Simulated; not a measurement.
**C₃H₉N: geometry at several levels**

The task, for C₃H₉N: geometry at several levels.

Computed with an electronic-structure code (the levels named in each step, unless a step's input says otherwise).

## Step 1: The system as given

Bond lengths: C1–C2 1.522 Å, C2–N3 1.451 Å, N3–C4 1.447 Å, C1–H5 1.087 Å, C1–H6 1.088 Å, C1–H7 1.086 Å, C2–H8 1.095 Å, C2–H9 1.107 Å, N3–H10 1.017 Å, C4–H11 1.091 Å, C4–H12 1.102 Å, C4–H13 1.089 Å. Angles (14 of 21 angles, heavy atoms first): C1–C2–N3 110.3°, C2–N3–C4 113.2°, C1–C2–H8 109.7°, C1–C2–H9 109.7°, N3–C2–H8 107.3°, N3–C2–H9 112.3°, C2–C1–H5 110.4°, C2–C1–H6 110.5°, C2–C1–H7 109.8°, C2–N3–H10 109.2°, C4–N3–H10 109.6°, N3–C4–H11 108.7°, N3–C4–H12 113.6°, N3–C4–H13 109.0°.

Structure file:

```xyz
13

C    -1.8921    0.0158   -0.1597
C    -0.4949    0.5349    0.1470
N     0.4907   -0.5034   -0.0897
C     1.8490   -0.0646    0.1453
H    -2.6366    0.7722    0.0742
H    -1.9804   -0.2435   -1.2129
H    -2.0923   -0.8733    0.4316
H    -0.4278    0.8133    1.2038
H    -0.2961    1.4453   -0.4498
H     0.4011   -0.8367   -1.0461
H     1.9512    0.2055    1.1970
H     2.1431    0.8070   -0.4618
H     2.5291   -0.8870   -0.0697
```

## Step 2: A rough first relaxation, PBE-D4/def2-SVP

This run stands in another session on the same molecule. It ended at:

```xyz
13

C    -1.9083    0.0174   -0.1565
C    -0.5004    0.5266    0.1364
N     0.4981   -0.5073   -0.0909
C     1.8616   -0.0705    0.1456
H    -2.6709    0.7902    0.0663
H    -2.0201   -0.2590   -1.2271
H    -2.1294   -0.8847    0.4487
H    -0.4309    0.8374    1.2041
H    -0.3081    1.4640   -0.4573
H     0.4079   -0.8568   -1.0535
H     1.9946    0.1815    1.2202
H     2.1778    0.8360   -0.4386
H     2.5723   -0.8893   -0.0881
```

## Step 3: Relaxation, HF/STO-3G

File input.yaml:

```yaml
crystal:
  periodic: [false, false, false]
  atoms:
    - { symbol: C, position_ang: [-1.90834107, 0.01743186, -0.15654947] }
    - { symbol: C, position_ang: [-0.50035707, 0.5265699, 0.13642582] }
    - { symbol: "N", position_ang: [0.49805802, -0.50726682, -0.09094997] }
    - { symbol: C, position_ang: [1.86158933, -0.07046468, 0.14558497] }
    - { symbol: H, position_ang: [-2.67094125, 0.79024055, 0.06632445] }
    - { symbol: H, position_ang: [-2.02007226, -0.25898462, -1.22707689] }
    - { symbol: H, position_ang: [-2.12940599, -0.88469031, 0.44866086] }
    - { symbol: H, position_ang: [-0.4308717, 0.83738206, 1.20405828] }
    - { symbol: H, position_ang: [-0.30809074, 1.46395275, -0.45726187] }
    - { symbol: H, position_ang: [0.40785985, -0.85683478, -1.05347169] }
    - { symbol: H, position_ang: [1.99460935, 0.1815241, 1.22021509] }
    - { symbol: H, position_ang: [2.17783277, 0.83596682, -0.43860616] }
    - { symbol: H, position_ang: [2.57230076, -0.88932684, -0.08814342] }
basis:
  gaussian: { orbitals: STO-3G }
hamiltonian:
  xc: hf
relax:
  f_tol: 0.004
  max_steps: 150
```

On the command line:

```console
dft run input.yaml --threads 4 --pin off --max-ram 10240MiB --backend cpu --events-out ev --progress --plain --runs-dir out
```

The log of the run:

```text
Warning: RAYON_NUM_THREADS=4 ignored (pool sized by the plan → 4); use --threads N
The last accepted step is kept in <dir> (removed where the run ends without a failure and the disk answers)
Engine: dft, x86_64-unknown-linux-gnu
Functional definition: HF
  exchange = exact_x
  correlation = 0
441 factors; integrals over basis functions are off by at most 1.4e-5 eV
mean field evaluation 1: about -4657.0847 eV, gradient 1.6e1 eV
mean field evaluation 2: about -4657.3000 eV, gradient 1.6e1 eV
mean field evaluation 4: about -4658.2699 eV, gradient 1.1e0 eV
mean field evaluation 8: about -4658.2752 eV, gradient 2.5e-5 eV
mean field -4658.27516748 eV, -171.1884549124 hartree, gradient 4.7e-5 eV, S^2 0.000000; 0 other end points of the search recorded, 0 dependent functions left out
the calculation of the forces begins
reference -4658.27516748 eV, -171.1884549124 hartree; 17, 17 occupied and 12, 12 virtual orbitals, 441 factors
relax step   1: F+E_penalty+E_count = -4658.27516748 eV  Δ(F+E_penalty+E_count) = +0.000e0 eV  max|allowed force component| = 2.538e0 eV/Å  Δτ_max = 0.0000 Å  (24 SCF iters, accepted)
these checks for a lower state are left out or cut short: starts, cluster_reference, orbital_swaps, neighbouring_geometries, increment
441 factors; integrals over basis functions are off by at most 1.4e-5 eV
mean field evaluation 16: about -4658.4270 eV, gradient 1.3e-5 eV
mean field -4658.42702739 eV, -171.1940356614 hartree, gradient 1.3e-5 eV, S^2 0.000000; 0 other end points of the search recorded, 0 dependent functions left out
the calculation of the forces begins
reference -4658.42702739 eV, -171.1940356614 hartree; 17, 17 occupied and 12, 12 virtual orbitals, 441 factors
relax step   2: F+E_penalty+E_count = -4658.42702739 eV  Δ(F+E_penalty+E_count) = -1.519e-1 eV  max|allowed force component| = 5.517e-1 eV/Å  Δτ_max = 0.0315 Å  (21 SCF iters, accepted)
these checks for a lower state are left out or cut short: starts, cluster_reference, orbital_swaps, neighbouring_geometries, increment
441 factors; integrals over basis functions are off by at most 1.4e-5 eV
mean field -4658.43798504 eV, -171.1944383475 hartree, gradient 1.4e-5 eV, S^2 0.000000; 0 other end points of the search recorded, 0 dependent functions left out
the calculation of the forces begins
reference -4658.43798504 eV, -171.1944383475 hartree; 17, 17 occupied and 12, 12 virtual orbitals, 441 factors
relax step   3: F+E_penalty+E_count = -4658.43798504 eV  Δ(F+E_penalty+E_count) = -1.096e-2 eV  max|allowed force component| = 9.080e-2 eV/Å  Δτ_max = 0.0234 Å  (21 SCF iters, accepted)
these checks for a lower state are left out or cut short: starts, cluster_reference, orbital_swaps, neighbouring_geometries, increment
441 factors; integrals over basis functions are off by at most 1.5e-5 eV
mean field -4658.43874016 eV, -171.1944660977 hartree, gradient 1.4e-5 eV, S^2 0.000000; 0 other end points of the search recorded, 0 dependent functions left out
the calculation of the forces begins
reference -4658.43874016 eV, -171.1944660977 hartree; 17, 17 occupied and 12, 12 virtual orbitals, 441 factors
relax step   4: F+E_penalty+E_count = -4658.43874016 eV  Δ(F+E_penalty+E_count) = -7.551e-4 eV  max|allowed force component| = 7.027e-2 eV/Å  Δτ_max = 0.0123 Å  (22 SCF iters, accepted)
these checks for a lower state are left out or cut short: starts, cluster_reference, orbital_swaps, neighbouring_geometries, increment
441 factors; integrals over basis functions are off by at most 1.5e-5 eV
mean field evaluation 32: about -4658.2331 eV, gradient 2.3e-4 eV
mean field -4658.43891331 eV, -171.1944724608 hartree, gradient 1.3e-5 eV, S^2 0.000000; 0 other end points of the search recorded, 0 dependent functions left out
the calculation of the forces begins
reference -4658.43891331 eV, -171.1944724608 hartree; 17, 17 occupied and 12, 12 virtual orbitals, 441 factors
relax step   5: F+E_penalty+E_count = -4658.43891331 eV  Δ(F+E_penalty+E_count) = -1.732e-4 eV  max|allowed force component| = 1.279e-2 eV/Å  Δτ_max = 0.0046 Å  (22 SCF iters, accepted)
these checks for a lower state are left out or cut short: starts, cluster_reference, orbital_swaps, neighbouring_geometries, increment
441 factors; integrals over basis functions are off by at most 1.5e-5 eV
mean field -4658.43893096 eV, -171.1944731096 hartree, gradient 1.3e-5 eV, S^2 0.000000; 0 other end points of the search recorded, 0 dependent functions left out
the calculation of the forces begins
reference -4658.43893096 eV, -171.1944731096 hartree; 17, 17 occupied and 12, 12 virtual orbitals, 441 factors
relax step   6: F+E_penalty+E_count = -4658.43893096 eV  Δ(F+E_penalty+E_count) = -1.765e-5 eV  max|allowed force component| = 7.281e-3 eV/Å  Δτ_max = 0.0053 Å  (22 SCF iters, accepted)
these checks for a lower state are left out or cut short: starts, cluster_reference, orbital_swaps, neighbouring_geometries, increment
441 factors; integrals over basis functions are off by at most 1.5e-5 eV
mean field -4658.43893656 eV, -171.1944733152 hartree, gradient 1.3e-5 eV, S^2 0.000000; 0 other end points of the search recorded, 0 dependent functions left out
the calculation of the forces begins
reference -4658.43893656 eV, -171.1944733152 hartree; 17, 17 occupied and 12, 12 virtual orbitals, 441 factors
relax step   7: F+E_penalty+E_count = -4658.43893656 eV  Δ(F+E_penalty+E_count) = -5.596e-6 eV  max|allowed force component| = 8.043e-3 eV/Å  Δτ_max = 0.0024 Å  (22 SCF iters, accepted)
these checks for a lower state are left out or cut short: starts, cluster_reference, orbital_swaps, neighbouring_geometries, increment
441 factors; integrals over basis functions are off by at most 1.5e-5 eV
mean field -4658.43894206 eV, -171.1944735174 hartree, gradient 1.3e-5 eV, S^2 0.000000; 0 other end points of the search recorded, 0 dependent functions left out
the calculation of the forces begins
reference -4658.43894206 eV, -171.1944735174 hartree; 17, 17 occupied and 12, 12 virtual orbitals, 441 factors
relax step   8: F+E_penalty+E_count = -4658.43894206 eV  Δ(F+E_penalty+E_count) = -5.502e-6 eV  max|allowed force component| = 4.910e-4 eV/Å  Δτ_max = 0.0008 Å  (23 SCF iters, accepted)
441 factors; integrals over basis functions are off by at most 1.5e-5 eV
mean field evaluation 64: about -4658.4389 eV, gradient 1.3e-5 eV
mean field -4658.43894206 eV, -171.1944735174 hartree, gradient 1.3e-5 eV, S^2 0.000000; 1 other end points of the search recorded, 0 dependent functions left out
the calculation of the forces begins
reference -4658.43894206 eV, -171.1944735174 hartree; 17, 17 occupied and 12, 12 virtual orbitals, 441 factors
Total energy: -4658.43894206 eV, -171.1944735174 hartree
Atom 0 at    -1.924100     0.019520    -0.157866 Å, force    -0.000162     0.000080    -0.000170 eV/Å
Atom 1 at    -0.502514     0.526303     0.151291 Å, force     0.000339    -0.000190     0.000081 eV/Å
Atom 2 at     0.496409    -0.551972    -0.081053 Å, force    -0.000368    -0.000233    -0.000491 eV/Å
Atom 3 at     1.878947    -0.064994     0.153188 Å, force    -0.000312     0.000398     0.000261 eV/Å
Atom 4 at    -2.654403     0.795894     0.049700 Å, force    -0.000135    -0.000072     0.000032 eV/Å
Atom 5 at    -2.011588    -0.261730    -1.203354 Å, force     0.000062    -0.000034    -0.000028 eV/Å
Atom 6 at    -2.154996    -0.848540     0.451341 Å, force     0.000031     0.000208     0.000203 eV/Å
Atom 7 at    -0.439063     0.820570     1.199955 Å, force     0.000071     0.000023     0.000006 eV/Å
Atom 8 at    -0.291516     1.417771    -0.450003 Å, force    -0.000061    -0.000279    -0.000099 eV/Å
Atom 9 at     0.432925    -0.812987    -1.079509 Å, force     0.000148     0.000166     0.000169 eV/Å
Atom 10 at     1.995750     0.193123     1.204462 Å, force     0.000280    -0.000104     0.000113 eV/Å
Atom 11 at     2.136205     0.813966    -0.444350 Å, force     0.000196     0.000043     0.000005 eV/Å
Atom 12 at     2.582115    -0.861425    -0.084593 Å, force    -0.000087    -0.000006    -0.000081 eV/Å
Dipole moment:     0.037003     0.209223    -0.169468 e Å
```

Run time: 6.1 s. Hardware: 4 threads of Intel Xeon at 2.50GHz (Skylake/Cascade Lake), shared host; peak memory 0.099 GiB.

The steps of the relaxation:

| step | E - E(step 1) (eV) | largest force component (eV/Å) |
| --- | --- | --- |
| 1 | 0.0000 | 2.5381 |
| 2 | -0.1519 | 0.5517 |
| 3 | -0.1628 | 0.0908 |
| 4 | -0.1636 | 0.0703 |
| 5 | -0.1637 | 0.0128 |
| 6 | -0.1638 | 0.0073 |
| 7 | -0.1638 | 0.0080 |
| 8 | -0.1638 | 0.0005 |

Step 1 is the start.

Before: Bond lengths: C1–C2 1.526 Å, C2–N3 1.455 Å, N3–C4 1.451 Å, C1–H5 1.108 Å, C1–H6 1.111 Å, C1–H7 1.109 Å, C2–H8 1.114 Å, C2–H9 1.126 Å, N3–H10 1.028 Å, C4–H11 1.112 Å, C4–H12 1.124 Å, C4–H13 1.109 Å. Angles (14 of 21 angles, heavy atoms first): C1–C2–N3 111.5°, C2–N3–C4 113.9°, C1–C2–H8 109.6°, C1–C2–H9 109.5°, N3–C2–H8 107.8°, N3–C2–H9 113.1°, C2–C1–H5 111.3°, C2–C1–H6 111.1°, C2–C1–H7 110.5°, C2–N3–H10 109.1°, C4–N3–H10 109.7°, N3–C4–H11 109.8°, N3–C4–H12 115.0°, N3–C4–H13 110.2°.

After: Bond lengths: C1–C2 1.541 Å, C2–N3 1.488 Å, N3–C4 1.484 Å, C1–H5 1.086 Å, C1–H6 1.086 Å, C1–H7 1.085 Å, C2–H8 1.091 Å, C2–H9 1.096 Å, N3–H10 1.034 Å, C4–H11 1.089 Å, C4–H12 1.094 Å, C4–H13 1.089 Å. Angles (14 of 21 angles, heavy atoms first): C1–C2–N3 110.5°, C2–N3–C4 111.3°, C1–C2–H8 109.6°, C1–C2–H9 109.6°, N3–C2–H8 107.8°, N3–C2–H9 112.0°, C2–C1–H5 110.3°, C2–C1–H6 110.7°, C2–C1–H7 110.3°, C2–N3–H10 107.0°, C4–N3–H10 107.0°, N3–C4–H11 109.3°, N3–C4–H12 113.4°, N3–C4–H13 109.1°.

## Step 4: Relaxation, HF/6-31G*

input.yaml, as its differences from that of step 3:

```diff
@@ -17,3 +17,3 @@
 basis:
-  gaussian: { orbitals: STO-3G }
+  gaussian: { orbitals: "6-31G*" }
 hamiltonian:
```

On the command line:

```console
dft run input.yaml --threads 4 --pin off --max-ram 10240MiB --backend cpu --events-out ev --progress --plain --runs-dir out
```

The log of the run, shortened:

```text
Warning: RAYON_NUM_THREADS=4 ignored (pool sized by the plan → 4); use --threads N
[...]
[... 1 set-up line as earlier in the session ...]
[...]
965 factors; integrals over basis functions are off by at most 4.1e-4 eV
[...]
mean field -4714.97200532 eV, -173.2720252725 hartree, gradient 2.9e-5 eV, S^2 0.000000; 0 other end points of the search recorded, 0 dependent functions left out
[...]
reference -4714.97200532 eV, -173.2720252725 hartree; 17, 17 occupied and 61, 61 virtual orbitals, 965 factors
relax step   1: F+E_penalty+E_count = -4714.97200532 eV  Δ(F+E_penalty+E_count) = +0.000e0 eV  max|allowed force component| = 1.087e0 eV/Å  Δτ_max = 0.0000 Å  (32 SCF iters, accepted)
[...]
relax step   5: F+E_penalty+E_count = -4715.09342468 eV  Δ(F+E_penalty+E_count) = -3.539e-5 eV  max|allowed force component| = 2.407e-3 eV/Å  Δτ_max = 0.0042 Å  (22 SCF iters, accepted)
[...]
Atom 3 at     1.855031    -0.066771     0.149180 Å, force    -0.003447    -0.000713    -0.000024 eV/Å
Atom 4 at    -2.643090     0.777614     0.054734 Å, force     0.000541    -0.000414     0.000570 eV/Å
Atom 5 at    -2.003626    -0.270606    -1.197168 Å, force    -0.000269    -0.000289     0.000599 eV/Å
Atom 6 at    -2.113994    -0.855223     0.455773 Å, force    -0.000953     0.000263    -0.000290 eV/Å
Atom 7 at    -0.426093     0.825908     1.178127 Å, force     0.000405     0.000562    -0.000851 eV/Å
Atom 8 at    -0.308632     1.436673    -0.454111 Å, force    -0.000044    -0.000393    -0.000133 eV/Å
Atom 9 at     0.417806    -0.824772    -1.047687 Å, force     0.001202     0.001586    -0.000116 eV/Å
Atom 10 at     1.970858     0.162870     1.203198 Å, force     0.000809     0.000014    -0.000625 eV/Å
Atom 11 at     2.153395     0.818235    -0.418807 Å, force     0.000482    -0.000192     0.000423 eV/Å
Atom 12 at     2.541228    -0.871124    -0.090110 Å, force    -0.000263     0.000360    -0.000072 eV/Å
Dipole moment:     0.038562     0.150139    -0.159757 e Å
```

Run time: 9 s. Hardware: 4 threads of Intel Xeon at 2.50GHz (Skylake/Cascade Lake), shared host; peak memory 0.15 GiB.

Step by step:

| step | energy from step 1 (eV) | largest force component (eV/Å) |
| --- | --- | --- |
| 1 | 0.0000 | 1.0868 |
| 2 | -0.1146 | 0.2693 |
| 3 | -0.1212 | 0.0453 |
| 4 | -0.1214 | 0.0157 |
| 5 | -0.1214 | 0.0024 |
| 6 | -0.1214 | 0.0034 |

Step 1 is the start.

Before: Bond lengths: C1–C2 1.526 Å, C2–N3 1.455 Å, N3–C4 1.451 Å, C1–H5 1.108 Å, C1–H6 1.111 Å, C1–H7 1.109 Å, C2–H8 1.114 Å, C2–H9 1.126 Å, N3–H10 1.028 Å, C4–H11 1.112 Å, C4–H12 1.124 Å, C4–H13 1.109 Å. Angles (14 of 21 angles, heavy atoms first): C1–C2–N3 111.5°, C2–N3–C4 113.9°, C1–C2–H8 109.6°, C1–C2–H9 109.5°, N3–C2–H8 107.8°, N3–C2–H9 113.1°, C2–C1–H5 111.3°, C2–C1–H6 111.1°, C2–C1–H7 110.5°, C2–N3–H10 109.1°, C4–N3–H10 109.7°, N3–C4–H11 109.8°, N3–C4–H12 115.0°, N3–C4–H13 110.2°.

After: Bond lengths: C1–C2 1.523 Å, C2–N3 1.450 Å, N3–C4 1.447 Å, C1–H5 1.086 Å, C1–H6 1.087 Å, C1–H7 1.084 Å, C2–H8 1.086 Å, C2–H9 1.095 Å, N3–H10 1.002 Å, C4–H11 1.085 Å, C4–H12 1.093 Å, C4–H13 1.084 Å. Angles (14 of 21 angles, heavy atoms first): C1–C2–N3 111.0°, C2–N3–C4 113.8°, C1–C2–H8 109.4°, C1–C2–H9 109.7°, N3–C2–H8 107.8°, N3–C2–H9 112.3°, C2–C1–H5 110.9°, C2–C1–H6 111.1°, C2–C1–H7 110.5°, C2–N3–H10 109.6°, C4–N3–H10 109.7°, N3–C4–H11 109.5°, N3–C4–H12 113.9°, N3–C4–H13 109.6°.

(Part 1 of 2 ends here.)
